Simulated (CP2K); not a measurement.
# C2H3F+ (SMILES [CH2][CH+]F): GFN1-xTB, part 2 of 2

CP2K 2026.2. Earlier steps stand in the parts before.

## 3. The distorted shape

Contents of calc.inp:

```
&GLOBAL
   PROJECT calc
   RUN_TYPE ENERGY_FORCE
   PRINT_LEVEL MEDIUM
&END

&FORCE_EVAL
   METHOD QUICKSTEP
   &DFT
      CHARGE 1
      MULTIPLICITY 2
      UKS T
      &QS
         METHOD XTB
         EPS_DEFAULT 1.0E-10
         &XTB
            GFN_TYPE 1
            CHECK_ATOMIC_CHARGES F
         &END
      &END
      &POISSON
         PERIODIC NONE
         POISSON_SOLVER ANALYTIC
      &END
      &SCF
         SCF_GUESS ATOMIC
         EPS_SCF 1.0E-07
         MAX_SCF 40
         &OT
            MINIMIZER DIIS
            PRECONDITIONER FULL_SINGLE_INVERSE
         &END
         &OUTER_SCF
            EPS_SCF 1.0E-07
            MAX_SCF 10
         &END
      &END
      &PRINT
         &MOMENTS
            PERIODIC F
            REFERENCE COM
            MAX_MOMENT 1
         &END
         &MO_CUBES
            NLUMO 3
            NHOMO -1
            WRITE_CUBE F
         &END
         &HIRSHFELD OFF
         &END
      &END
   &END
   &SUBSYS
      &CELL
         ABC 18.3 18.8 17.9
         PERIODIC NONE
      &END
      &COORD
         C      8.685216     9.601279     8.339773
         C      9.737152     9.212453     9.179910
         F     10.063198     8.009685     9.276924
         H      7.990378     9.092475     8.050745
         H      8.757842    10.790315     8.005291
         H     10.309622     9.864687     9.894709
      &END
   &END
   &PRINT
      &FORCES ON
      &END
   &END
&END
```

Command:

```console
OMP_NUM_THREADS=1 cp2k.psmp -i calc.inp > calc.out 2>&1
```

The log of the run:

```text
CP2K| version string:                                       CP2K version 2026.2
 CP2K| Input file name                                                  calc.inp

 GLOBAL| Basis set file name                                           BASIS_SET
 GLOBAL| Potential file name                                           POTENTIAL
 GLOBAL| Coordinate file name                                      __STD_INPUT__
 GLOBAL| Method name                                                        CP2K
 GLOBAL| Project name                                                       calc
 GLOBAL| Run type                                                   ENERGY_FORCE
 GLOBAL| FFT library                                                       FFTW3
 GLOBAL| Diagonalization library                                       ScaLAPACK
 GLOBAL| Global print level                                               MEDIUM
 GLOBAL| Total number of message passing processes                             1
 GLOBAL| Number of threads for this process                                    1
 GLOBAL| CPU model name                                                  UNKNOWN

 CELL| Volume [angstrom^3]:                                          6158.316000
 CELL| Vector a [angstrom]:      18.300     0.000     0.000   |a| =    18.300000
 CELL| Vector b [angstrom]:       0.000    18.800     0.000   |b| =    18.800000
 CELL| Vector c [angstrom]:       0.000     0.000    17.900   |c| =    17.900000
 CELL| Angle (b,c), alpha [degree]:                                    90.000000
 CELL| Angle (a,c), beta  [degree]:                                    90.000000
 CELL| Angle (a,b), gamma [degree]:                                    90.000000
 CELL| Numerically orthorhombic:                                             YES
 CELL| Periodicity                                                          NONE

 GENERATE|  Preliminary Number of Bonds generated:                             0
 GENERATE|  Achieved consistency in connectivity generation.

 xTB| Parameter file                                             xTB1_parameters
 xTB| Basis expansion STO-NG                                                   6
 xTB| Basis expansion STO-NG for Hydrogen                                      4
 xTB| Repulsive pair potential accuracy                               0.1000E-09
 xTB| Repulsive enhancement factor                                      0.000000
 xTB| Halogen interaction potential                                            T
 xTB| Halogen interaction potential cutoff radius                         20.000
 xTB| Nonbonded interactions                                                   F
 xTB| vdW potential type:                                              DFTD3(BJ)
 xTB| D3 Dispersion: Parameter                                         dftd3.dat
 xTB| Huckel constants ks kp kd                        1.850     2.250     2.000
 xTB| Huckel constants ksp k2sh                                  2.080     2.850
 xTB| Mataga-Nishimoto exponent                                            2.000
 xTB| Repulsion potential exponent                                         1.500
 xTB| Coordination number scaling kcn(s) kcn(p) kc     0.006    -0.003    -0.005
 xTB| Electronegativity scaling                                           -0.007
 xTB| Halogen potential scaling kxr kx2                          1.300     0.440
 xTB| SCC mixer:                                                       AUTO
 xTB| tblite accuracy:                                                 1.000E+00
 xTB| tblite SCC mixer damping:                                            0.400
 xTB| tblite SCC mixer iterations:                                           250
 xTB| tblite SCC mixer memory:                                               250
 xTB| tblite SCC mixer solver:                                         GVD
 xTB| tblite SCC mixer omega0:                                         1.000E-02
 xTB| tblite SCC mixer min weight:                                     1.000E+00
 xTB| tblite SCC mixer max weight:                                     1.000E+05
 xTB| tblite SCC mixer weight factor:                                  1.000E-02

 vdW POTENTIAL|                                                   Pair Potential
 vdW POTENTIAL|          DFT-D3 (Version 3.1)
 vdW POTENTIAL|          Potential Form: S. Grimme et al, JCP 132: 154104 (2010)
 vdW POTENTIAL|          BJ Damping: S. Grimme et al, JCC 32: 1456 (2011)
 vdW POTENTIAL|          Cutoff Radius [Bohr]:                             15.00
 vdW POTENTIAL|          s6 Scaling Factor:                               1.0000
 vdW POTENTIAL|          a1 Damping Factor:                               0.6300
 vdW POTENTIAL|          s8 Scaling Factor:                               2.4000
 vdW POTENTIAL|          a2 Damping Factor:                               5.0000
 vdW POTENTIAL|          Cutoff for CN calculation:                   0.1000E-05

 ATOMIC KIND INFORMATION

  1. Atomic kind: C                                     Number of atoms:       2

     Orbital Basis Set                                             Carbon_STO-6G

       Number of orbital shell sets:                                           2
       Number of orbital shells:                                               2
       Number of primitive Cartesian functions:                               12
       Number of Cartesian basis functions:                                    4
       Number of spherical basis functions:                                    4
       Norm type:                                                              2

[... 117 lines left out ...]
                                         H + eS - 2*(Sc)(c^T*H*c+const)(Sc)^T
  Precond_solver : DEFAULT
  stepsize       :    0.08000000                  energy_gap     :    0.08000000
  eps_taylor     :   0.10000E-15                  max_taylor     :             4
  ----------------------------------- OT ---------------------------------------

  Step     Update method      Time    Convergence         Total energy    Change
  ------------------------------------------------------------------------------
     1 OT DIIS     0.80E-01    0.0     0.08460994       -10.2056842555 -1.02E+01
     2 OT DIIS     0.80E-01    0.0     0.02333620       -10.2911006177 -8.54E-02
     3 OT DIIS     0.80E-01    0.0     0.01128757       -10.2993287201 -8.23E-03
[... 20 lines of this table left out ...]
    24 OT DIIS     0.80E-01    0.0     0.00000009       -10.3040501848 -1.62E-12

  *** SCF run converged in    24 steps ***

  Core Hamiltonian energy:                                    -10.60118501697310
  Repulsive potential energy:                                   0.13212653655088
  Electronic energy:                                            0.16377999065575
  DFTB3 3rd order energy:                                       0.00220368066138
  Dispersion energy:                                           -0.00097537574265
  Correction for halogen bonding:                               0.00000000000000

  Total energy:                                               -10.30405018484775

  outer SCF iter =    1 RMS gradient =   0.88E-07 energy =        -10.3040501848
  outer SCF loop converged in   1 iterations or   24 steps

 MULLIKEN POPULATION ANALYSIS

 # Atom  Element  Kind  Atomic population (alpha,beta)   Net charge  Spin moment
      1   C          1           2.215243     1.652398     0.132359     0.562844
      2   C          1           1.941567     1.665874     0.392558     0.275693
      3   F          2           3.583381     3.454146    -0.037527     0.129236
      4   H          3           0.420451     0.413501     0.166048     0.006950
      5   H          3           0.417356     0.404812     0.177831     0.012544
      6   H          3           0.422001     0.409268     0.168730     0.012733
 # Total charge and spin         9.000000     8.000000     1.000000

 TB_DIPOLE| Dipole type                                             non-periodic
 TB_DIPOLE| Ref. Point [Bohr]      18.04714347      16.75013483      16.94328728
 TB_DIPOLE| Moment [a.u.]          -0.62750391       1.54199238      -0.33392018
 TB_DIPOLE| Moment [Debye]         -1.59495569       3.91935331      -0.84874035
 TB_DIPOLE| Derivative [a.u.]       0.00000000       0.00000000       0.00000000

 -------------------------------------------------------------------------------
 ----                             MULTIGRID INFO                            ----
 -------------------------------------------------------------------------------
 total grid count     :          1640              cutoff [a.u.]            1.00

 PW_GRID| Information for grid number                                          2
 PW_GRID| Cutoff [a.u.]                                                      1.0
 PW_GRID| spherical cutoff:                                                   NO
 PW_GRID|   Bounds   1             -7       7                Points:          15
 PW_GRID|   Bounds   2             -7       7                Points:          15
 PW_GRID|   Bounds   3             -7       7                Points:          15
 PW_GRID| Volume element (a.u.^3)   12.31         Volume (a.u.^3)     41558.3768
 PW_GRID| Grid span                                                    FULLSPACE

 POISSON| Solver                                                        ANALYTIC
 POISSON| Periodicity                                                       NONE

  Eigenvalues of the occupied subspace spin            1
 ---------------------------------------------
      -1.20466318     -0.98308757     -0.94281140     -0.91004133
      -0.90816614     -0.88075629     -0.81749714     -0.80467460
      -0.74288999
 Fermi Energy [eV] :  -20.215065

  Eigenvalues of the occupied subspace spin            2
 ---------------------------------------------
      -1.20466318     -0.98308757     -0.94281140     -0.91004133
      -0.90816614     -0.88075629     -0.81749714     -0.80467460
 Fermi Energy [eV] :  -21.896309

 ENERGY| Total FORCE_EVAL ( QS ) energy [hartree]            -10.304050184848215

 FORCES| Atomic forces [hartree/bohr]
 FORCES|   Atom     x               y               z               |f|
 FORCES|      1  1.74349835E-01  1.76013463E-01  5.76922049E-02   2.54375696E-01
 FORCES|      2 -7.49781743E-03  2.47107885E-02  6.86854875E-03   2.67211021E-02
 FORCES|      3  4.31525566E-03 -2.25496454E-02  2.61891039E-04   2.29603251E-02
 FORCES|      4 -1.54738928E-01 -1.15805642E-01 -6.58777259E-02   2.04193431E-01
 FORCES|      5 -8.14751295E-03 -5.72473318E-02  1.46648307E-02   5.96548089E-02
 FORCES|      6 -8.28083295E-03 -5.12163209E-03 -1.36097494E-02   1.67340548E-02
 FORCES| Sum    -1.70002901E-16  1.78676518E-16  2.08166817E-17
 FORCES| Total atomic force                                       2.47506805E-16

 MEMORY| Estimated peak process memory [MiB]                                 152

 -------------------------------------------------------------------------------
 ----                             MULTIGRID INFO                            ----
 -------------------------------------------------------------------------------
 total grid count     :          4734              cutoff [a.u.]            1.00

 -------------------------------------------------------------------------------
 -                                                                             -
 -                                T I M I N G                                  -
 -                                                                             -
 -------------------------------------------------------------------------------
 SUBROUTINE                       CALLS  ASD         SELF TIME        TOTAL TIME
                                MAXIMUM       AVERAGE  MAXIMUM  AVERAGE  MAXIMUM
 CP2K                                 1  1.0    0.006    0.006    0.698    0.698
 qs_forces                            1  2.0    0.000    0.000    0.585    0.585
 qs_energies                          1  3.0    0.000    0.000    0.583    0.583
 scf_env_do_scf                       1  4.0    0.000    0.000    0.571    0.571
 scf_env_do_scf_inner_loop           24  5.0    0.001    0.001    0.553    0.553
 qs_scf_new_mos                      24  6.0    0.000    0.000    0.528    0.528
 qs_scf_loop_do_ot                   24  7.0    0.000    0.000    0.528    0.528
 ot_scf_mini                         24  8.0    0.000    0.000    0.507    0.507
 dbcsr_multiply_generic            1216 11.2    0.030    0.030    0.466    0.466
 ot_mini                             24  9.0    0.000    0.000    0.350    0.350
 qs_ot_get_derivative                48 10.0    0.000    0.000    0.305    0.305
 make_m2s                          2432 12.2    0.014    0.014    0.191    0.191
 qs_ot_get_derivative_taylor         23 11.0    0.001    0.001    0.144    0.144
 multiply_cannon                   1216 12.2    0.082    0.082    0.135    0.135
 make_images                       2432 13.2    0.038    0.038    0.106    0.106
 -------------------------------------------------------------------------------

 -------------------------------------------------------------------------------
```

It took 1.1 s on 1 thread of Arm Neoverse N1, shared host; peak memory 0.15 GiB.

## 4. Outcome

The summary covers parts 1 to 2.

Level: GFN1-xTB.

```
                                           quantity         value
                          first shape: total energy  -10.34317 Eh
    first shape: HOMO energy (highest over α and β)     -20.36 eV
                     first shape: dispersion energy  -2.55 kJ/mol
              first shape: largest force on an atom    1.296 eV/Å
                      distorted shape: total energy  -10.30405 Eh
distorted shape: HOMO energy (highest over α and β)     -20.22 eV
                 distorted shape: dispersion energy  -2.56 kJ/mol
          distorted shape: largest force on an atom   13.081 eV/Å
             energy change with the atoms displaced      1.065 eV
```

With the atoms displaced the energy rises by 1.06 eV (25 kcal/mol). The first shape isn't relaxed at this level, so the change isn't measured from a minimum. The largest force (first shape) is 1.30 eV/Å: the shape isn't a stationary point for this species at this level.
